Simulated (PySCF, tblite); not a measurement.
# CH2F2: changes of charge, part 3 of 3

tblite 0.8.0 and PySCF 2.14.0. Atoms count from 0.

## 21. Single point (CH2F2+ (doublet)): wavefunction

Geometry: PBE0-D3(BJ)/def2-SVP, that of another charge or spin state.

The job: settings as JSON, then the geometry in Å.

```
{"job": {"kind": "sp", "xc": "MP2", "basis": "ma-def2-TZVP", "grid": 2}, "charge": 1, "multiplicity": 2}
F     -1.081210    -0.728732    -0.071616
C      0.002471     0.063385     0.001114
F      1.110160    -0.688056    -0.120308
H      0.015103     0.565683     0.984590
H     -0.029258     0.792292    -0.828069
```

Level: wavefunction single point, frozen core, gas phase.

Standard output:

```text
final grid: 45160 points
cycle   1  E = -237.5132915143  dE = -3.486e-02  |g| = 9.877e-02  |ddm| = 2.301e-01
cycle   2  E = -237.5168647699  dE = -3.573e-03  |g| = 3.534e-02  |ddm| = 6.815e-02
cycle   3  E = -237.5173978317  dE = -5.331e-04  |g| = 1.409e-02  |ddm| = 1.937e-02
cycle   4  E = -237.5175773684  dE = -1.795e-04  |g| = 7.391e-03  |ddm| = 1.564e-02
cycle   5  E = -237.5176100969  dE = -3.273e-05  |g| = 2.422e-03  |ddm| = 5.251e-03
cycle   6  E = -237.5176210843  dE = -1.099e-05  |g| = 9.978e-04  |ddm| = 4.229e-03
cycle   7  E = -237.5176234615  dE = -2.377e-06  |g| = 4.810e-04  |ddm| = 2.039e-03
cycle   8  E = -237.5176240741  dE = -6.126e-07  |g| = 2.504e-04  |ddm| = 9.801e-04
cycle   9  E = -237.5176242970  dE = -2.229e-07  |g| = 1.186e-04  |ddm| = 6.520e-04
cycle  10  E = -237.5176243445  dE = -4.746e-08  |g| = 6.833e-05  |ddm| = 2.632e-04
cycle  11  E = -237.5176243586  dE = -1.411e-08  |g| = 3.838e-05  |ddm| = 1.440e-04
cycle  12  E = -237.5176243636  dE = -5.044e-09  |g| = 2.701e-05  |ddm| = 9.346e-05
converged SCF energy = -237.5176243636
E(HF, exact integrals) = -237.5176908823
E(MP2) = -238.1891514686
```

Wall time 5.2 s (1 thread of Arm Neoverse V1, shared host); peak memory 0.53 GiB.

## 22. Single point (CH2F2): wavefunction

Geometry: PBE0-D3(BJ)/def2-SVP, that of another charge or spin state.

The job: settings as JSON, then the geometry in Å.

```
{"job": {"kind": "sp", "xc": "MP2", "basis": "ma-def2-TZVP", "grid": 2}, "charge": 0, "multiplicity": 1}
F     -1.106094     0.686052     0.092429
C     -0.063133    -0.028289    -0.015866
F     -0.239920    -1.274494    -0.174933
H      0.734132     0.209911     0.818766
H      0.708904     0.417506    -0.787828
```

Method: wavefunction single point, frozen core, gas phase.

Standard output:

```text
final grid: 45160 points
cycle   1  E = -237.8925953510  dE =  5.716e-01  |g| = 6.560e-01  |ddm| = 1.434e+00
cycle   2  E = -237.9541324474  dE = -6.154e-02  |g| = 3.542e-01  |ddm| = 4.800e-01
cycle   3  E = -237.9728397722  dE = -1.871e-02  |g| = 4.225e-02  |ddm| = 1.461e-01
cycle   4  E = -237.9732718972  dE = -4.321e-04  |g| = 1.377e-02  |ddm| = 4.004e-02
cycle   5  E = -237.9733211550  dE = -4.926e-05  |g| = 2.573e-03  |ddm| = 1.335e-02
cycle   6  E = -237.9733244750  dE = -3.320e-06  |g| = 5.624e-04  |ddm| = 4.354e-03
cycle   7  E = -237.9733246328  dE = -1.577e-07  |g| = 1.026e-04  |ddm| = 9.104e-04
cycle   8  E = -237.9733246380  dE = -5.229e-09  |g| = 1.744e-05  |ddm| = 1.472e-04
converged SCF energy = -237.9733246380
E(HF, exact integrals) = -237.9734151390
E(MP2) = -238.6366346740
```

It took 2.5 s on 1 thread of Arm Neoverse V1, shared host; peak memory 0.53 GiB.

## 23. Single point (CH2F2+ (doublet), FC[F+]): wavefunction

Geometry: PBE0-D3(BJ)/def2-SVP.

The job: settings as JSON, then the geometry in Å.

```
{"job": {"kind": "sp", "xc": "MP2", "basis": "ma-def2-TZVP", "grid": 2}, "charge": 1, "multiplicity": 2}
F     -1.106094     0.686052     0.092429
C     -0.063133    -0.028289    -0.015866
F     -0.239920    -1.274494    -0.174933
H      0.734132     0.209911     0.818766
H      0.708904     0.417506    -0.787828
```

With the program's defaults for keys left out, this is: wavefunction single point, frozen core, gas phase.

Standard output:

```text
final grid: 45160 points
cycle   1  E = -237.5512867842  dE = -3.406e-02  |g| = 9.080e-02  |ddm| = 2.485e-01
cycle   2  E = -237.5547154319  dE = -3.429e-03  |g| = 3.342e-02  |ddm| = 7.328e-02
cycle   3  E = -237.5552424105  dE = -5.270e-04  |g| = 1.228e-02  |ddm| = 2.136e-02
cycle   4  E = -237.5553921424  dE = -1.497e-04  |g| = 6.615e-03  |ddm| = 1.356e-02
cycle   5  E = -237.5554286173  dE = -3.647e-05  |g| = 2.174e-03  |ddm| = 6.572e-03
cycle   6  E = -237.5554376637  dE = -9.046e-06  |g| = 6.936e-04  |ddm| = 4.218e-03
cycle   7  E = -237.5554384962  dE = -8.325e-07  |g| = 1.899e-04  |ddm| = 1.379e-03
cycle   8  E = -237.5554385492  dE = -5.301e-08  |g| = 6.833e-05  |ddm| = 2.898e-04
cycle   9  E = -237.5554385573  dE = -8.084e-09  |g| = 2.501e-05  |ddm| = 1.045e-04
converged SCF energy = -237.5554385573
E(HF, exact integrals) = -237.5555289213
E(MP2) = -238.2048123783
```

It took 4.5 s on 1 thread of Arm Neoverse V1, shared host; peak memory 0.53 GiB.

## 24. Changes of charge: MP2/ma-def2-TZVP

This step combines the energies above: geometries from PBE0-D3(BJ)/def2-SVP, zero-point and thermal terms from PBE0-D3(BJ)/def2-SVP.

The job: settings as JSON, then the geometry in Å.

```
{"job": {"kind": "rx", "dirs": [1], "geom": {"xc": "PBE0", "basis": "def2-SVP", "d3": "d3bj", "grid": 1}, "hess": 1, "level": {"xc": "MP2", "basis": "ma-def2-TZVP"}}, "charge": 0, "multiplicity": 1}
F     -1.081210    -0.728732    -0.071616
C      0.002471     0.063385     0.001114
F      1.110160    -0.688056    -0.120308
H      0.015103     0.565683     0.984590
H     -0.029258     0.792292    -0.828069
```

Output (the driver's rows laid out field by field):

```text
ionisation and electron attachment, MP2/ma-def2-TZVP // PBE0-D3(BJ)/def2-SVP

row 1
  change                  oxidation
  charge                  1
  multiplicity            2
  vertical_ev             13.1699
  vertical_s2             0.771
  formula                 CH2F2
  smiles                  FC[F+]
  kept                    yes
  pieces                  1
  point_group             C2v
  adiabatic_electronic_ev 12.7438
  adiabatic_ev            12.5813
  free_energy_ev          12.5651
  s2                      0.764
  bonds_moved             0 1 1.344 1.269; 1 2 1.344 1.269; 1 4 1.104 1.179; 1 3 1.104 1.179
  spin_on                 4 H 0.255; 3 H 0.253; 1 C 0.248; 2 F 0.122
  charge_moved            4 H 0.218; 3 H 0.218; 0 F 0.194; 2 F 0.194
  vertical_back_ev        11.7505
  relaxation_parent_ev    0.9933
  relaxation_ion_ev       0.4262
  reorganisation_ev       1.4195
```

Wall time 15 s (1 thread of Arm Neoverse V1, shared host); peak memory 0.53 GiB.

Energy taken up on oxidation, or given off on reduction (eV; adiabatic with zero-point energy):

```csv
change,product,vertical,adiabatic,free energy,reorganisation,⟨S²⟩
oxidation (multiplicity 2),FC[F+],13.17,12.58,12.57,1.42,0.76
```

On oxidation to multiplicity 2 charge changes most on H4 (+0.22 e), H3 (+0.22 e), F0 (+0.19 e); the spin sits on H4 (0.26), H3 (0.25), C1 (0.25); the bond F0–C1 goes from 1.344 to 1.269 Å.

## 25. Single point (CH₂F₂): HF/ma-def2-TZVP

Geometry: PBE0-D3(BJ)/def2-SVP.

The job: settings as JSON, then the geometry in Å.

```
{"job": {"kind": "sp", "xc": "HF", "basis": "ma-def2-TZVP", "grid": 2}, "charge": 0, "multiplicity": 1}
F     -1.081210    -0.728732    -0.071616
C      0.002471     0.063385     0.001114
F      1.110160    -0.688056    -0.120308
H      0.015103     0.565683     0.984590
H     -0.029258     0.792292    -0.828069
```

Standard output:

```text
final grid: 45160 points
cycle   1  E = -237.9133711449  dE =  3.115e-01  |g| = 6.962e-01  |ddm| = 1.349e+00
cycle   2  E = -237.9823787267  dE = -6.901e-02  |g| = 4.180e-01  |ddm| = 5.188e-01
cycle   3  E = -238.0078007574  dE = -2.542e-02  |g| = 4.716e-02  |ddm| = 1.639e-01
cycle   4  E = -238.0083905137  dE = -5.898e-04  |g| = 1.502e-02  |ddm| = 4.241e-02
cycle   5  E = -238.0084641101  dE = -7.360e-05  |g| = 3.111e-03  |ddm| = 1.592e-02
cycle   6  E = -238.0084696324  dE = -5.522e-06  |g| = 7.383e-04  |ddm| = 5.009e-03
cycle   7  E = -238.0084699124  dE = -2.800e-07  |g| = 1.320e-04  |ddm| = 1.045e-03
cycle   8  E = -238.0084699223  dE = -9.915e-09  |g| = 2.398e-05  |ddm| = 1.770e-04
converged SCF energy = -238.0084699223
```

Wall time 0.37 s (1 thread of Arm Neoverse V1, shared host).

## 26. Single point (CH₂F₂+ (doublet)): HF/ma-def2-TZVP

Geometry: PBE0-D3(BJ)/def2-SVP, that of another charge or spin state.

The job: settings as JSON, then the geometry in Å.

```
{"job": {"kind": "sp", "xc": "HF", "basis": "ma-def2-TZVP", "grid": 2}, "charge": 1, "multiplicity": 2}
F     -1.081210    -0.728732    -0.071616
C      0.002471     0.063385     0.001114
F      1.110160    -0.688056    -0.120308
H      0.015103     0.565683     0.984590
H     -0.029258     0.792292    -0.828069
```

Standard output:

```text
final grid: 45160 points
cycle   1  E = -237.5132915143  dE = -3.486e-02  |g| = 9.877e-02  |ddm| = 2.301e-01
cycle   2  E = -237.5168647699  dE = -3.573e-03  |g| = 3.534e-02  |ddm| = 6.815e-02
cycle   3  E = -237.5173978317  dE = -5.331e-04  |g| = 1.409e-02  |ddm| = 1.937e-02
cycle   4  E = -237.5175773684  dE = -1.795e-04  |g| = 7.391e-03  |ddm| = 1.564e-02
cycle   5  E = -237.5176100969  dE = -3.273e-05  |g| = 2.422e-03  |ddm| = 5.251e-03
cycle   6  E = -237.5176210843  dE = -1.099e-05  |g| = 9.978e-04  |ddm| = 4.229e-03
cycle   7  E = -237.5176234615  dE = -2.377e-06  |g| = 4.810e-04  |ddm| = 2.039e-03
cycle   8  E = -237.5176240741  dE = -6.126e-07  |g| = 2.504e-04  |ddm| = 9.801e-04
cycle   9  E = -237.5176242970  dE = -2.229e-07  |g| = 1.186e-04  |ddm| = 6.520e-04
cycle  10  E = -237.5176243445  dE = -4.746e-08  |g| = 6.833e-05  |ddm| = 2.632e-04
cycle  11  E = -237.5176243586  dE = -1.411e-08  |g| = 3.838e-05  |ddm| = 1.440e-04
cycle  12  E = -237.5176243636  dE = -5.044e-09  |g| = 2.701e-05  |ddm| = 9.346e-05
converged SCF energy = -237.5176243636
```

It took 0.61 s on 1 thread of Arm Neoverse V1, shared host.

## 27. Single point (CH₂F₂): HF/ma-def2-TZVP

Geometry: PBE0-D3(BJ)/def2-SVP, that of another charge or spin state.

The job: settings as JSON, then the geometry in Å.

```
{"job": {"kind": "sp", "xc": "HF", "basis": "ma-def2-TZVP", "grid": 2}, "charge": 0, "multiplicity": 1}
F     -1.106094     0.686052     0.092429
C     -0.063133    -0.028289    -0.015866
F     -0.239920    -1.274494    -0.174933
H      0.734132     0.209911     0.818766
H      0.708904     0.417506    -0.787828
```

Standard output:

```text
final grid: 45160 points
cycle   1  E = -237.8925953510  dE =  5.716e-01  |g| = 6.560e-01  |ddm| = 1.434e+00
cycle   2  E = -237.9541324474  dE = -6.154e-02  |g| = 3.542e-01  |ddm| = 4.800e-01
cycle   3  E = -237.9728397722  dE = -1.871e-02  |g| = 4.225e-02  |ddm| = 1.461e-01
cycle   4  E = -237.9732718972  dE = -4.321e-04  |g| = 1.377e-02  |ddm| = 4.004e-02
cycle   5  E = -237.9733211550  dE = -4.926e-05  |g| = 2.573e-03  |ddm| = 1.335e-02
cycle   6  E = -237.9733244750  dE = -3.320e-06  |g| = 5.624e-04  |ddm| = 4.354e-03
cycle   7  E = -237.9733246328  dE = -1.577e-07  |g| = 1.026e-04  |ddm| = 9.104e-04
cycle   8  E = -237.9733246380  dE = -5.229e-09  |g| = 1.744e-05  |ddm| = 1.472e-04
converged SCF energy = -237.9733246380
```

It took 0.37 s on 1 thread of Arm Neoverse V1, shared host.

## 28. Single point (CH₂F₂+ (doublet), FC[F+]): HF/ma-def2-TZVP

Geometry: PBE0-D3(BJ)/def2-SVP.

The job: settings as JSON, then the geometry in Å.

```
{"job": {"kind": "sp", "xc": "HF", "basis": "ma-def2-TZVP", "grid": 2}, "charge": 1, "multiplicity": 2}
F     -1.106094     0.686052     0.092429
C     -0.063133    -0.028289    -0.015866
F     -0.239920    -1.274494    -0.174933
H      0.734132     0.209911     0.818766
H      0.708904     0.417506    -0.787828
```

Standard output:

```text
final grid: 45160 points
cycle   1  E = -237.5512867842  dE = -3.406e-02  |g| = 9.080e-02  |ddm| = 2.485e-01
cycle   2  E = -237.5547154319  dE = -3.429e-03  |g| = 3.342e-02  |ddm| = 7.328e-02
cycle   3  E = -237.5552424105  dE = -5.270e-04  |g| = 1.228e-02  |ddm| = 2.136e-02
cycle   4  E = -237.5553921424  dE = -1.497e-04  |g| = 6.615e-03  |ddm| = 1.356e-02
cycle   5  E = -237.5554286173  dE = -3.647e-05  |g| = 2.174e-03  |ddm| = 6.572e-03
cycle   6  E = -237.5554376637  dE = -9.046e-06  |g| = 6.936e-04  |ddm| = 4.218e-03
cycle   7  E = -237.5554384962  dE = -8.325e-07  |g| = 1.899e-04  |ddm| = 1.379e-03
cycle   8  E = -237.5554385492  dE = -5.301e-08  |g| = 6.833e-05  |ddm| = 2.898e-04
cycle   9  E = -237.5554385573  dE = -8.084e-09  |g| = 2.501e-05  |ddm| = 1.045e-04
converged SCF energy = -237.5554385573
```

Wall time 0.52 s (1 thread of Arm Neoverse V1, shared host).

## 29. Changes of charge: HF/ma-def2-TZVP

This step combines the energies above: geometries from PBE0-D3(BJ)/def2-SVP, zero-point and thermal terms from PBE0-D3(BJ)/def2-SVP.

The job: settings as JSON, then the geometry in Å.

```
{"job": {"kind": "rx", "dirs": [1], "geom": {"xc": "PBE0", "basis": "def2-SVP", "d3": "d3bj", "grid": 1}, "hess": 1, "level": {"xc": "HF", "basis": "ma-def2-TZVP"}}, "charge": 0, "multiplicity": 1}
F     -1.081210    -0.728732    -0.071616
C      0.002471     0.063385     0.001114
F      1.110160    -0.688056    -0.120308
H      0.015103     0.565683     0.984590
H     -0.029258     0.792292    -0.828069
```

Output (the driver's rows laid out field by field):

```text
ionisation and electron attachment, HF/ma-def2-TZVP // PBE0-D3(BJ)/def2-SVP

row 1
  change                  oxidation
  charge                  1
  multiplicity            2
  vertical_ev             13.3566
  vertical_s2             0.771
  formula                 CH2F2
  smiles                  FC[F+]
  kept                    yes
  pieces                  1
  point_group             C2v
  adiabatic_electronic_ev 12.3276
  adiabatic_ev            12.1651
  free_energy_ev          12.1489
  s2                      0.764
  bonds_moved             0 1 1.344 1.269; 1 2 1.344 1.269; 1 4 1.104 1.179; 1 3 1.104 1.179
  spin_on                 4 H 0.255; 3 H 0.253; 1 C 0.248; 2 F 0.122
  charge_moved            4 H 0.218; 3 H 0.218; 0 F 0.194; 2 F 0.194
  vertical_back_ev        11.3713
  relaxation_parent_ev    0.9564
  relaxation_ion_ev       1.029
  reorganisation_ev       1.9854
```

It took 2 s on 1 thread of Arm Neoverse V1, shared host.

Energy taken up on oxidation, or given off on reduction (eV; adiabatic with zero-point energy):

```csv
change,product,vertical,adiabatic,free energy,reorganisation,⟨S²⟩
oxidation (multiplicity 2),FC[F+],13.36,12.17,12.15,1.99,0.76
```

On oxidation to multiplicity 2 charge changes most on H4 (+0.22 e), H3 (+0.22 e), F0 (+0.19 e); the spin sits on H4 (0.26), H3 (0.25), C1 (0.25); the bond F0–C1 goes from 1.344 to 1.269 Å.

## 30. What came out

What follows sums up all 3 parts.

| quantity | value |
| --- | --- |
| strongest single infrared mode (GFN2-xTB) | 1063 cm⁻¹, 208 km/mol |
| zero-point energy (GFN2-xTB) | 19.2 kcal/mol |
| point group | C2v |
| rotational constants (main isotopes) | 50.30, 10.68, 9.36 GHz |
| ionisation energy (PBE0-D3(BJ)/ma-def2-TZVP) | vertical 12.86 eV, adiabatic 12.25 eV |
| ionisation energy (CCSD(T)/ma-def2-TZVP) | vertical 13.25 eV, adiabatic 12.60 eV |
| ionisation energy (MP2/ma-def2-TZVP) | vertical 13.17 eV, adiabatic 12.58 eV |
| ionisation energy (HF/ma-def2-TZVP) | vertical 13.36 eV, adiabatic 12.17 eV |

What this shows: No mode is imaginary among the 9: a minimum at this level. Unscaled tight-binding wavenumbers are off by several per cent, some by more. Its intensities can rank the bands wrongly. Over 3 steps the energy fell by 0.005 eV; of the close pairs, C1–H4 changed most, 1.099 to 1.104 Å (PBE0/def2-SVP). At PBE0-D3(BJ)/ma-def2-TZVP, relaxation with the zero-point term after oxidation moves the energy taken up from 12.86 eV (vertical) to 12.25 eV (adiabatic, with zero-point energy).
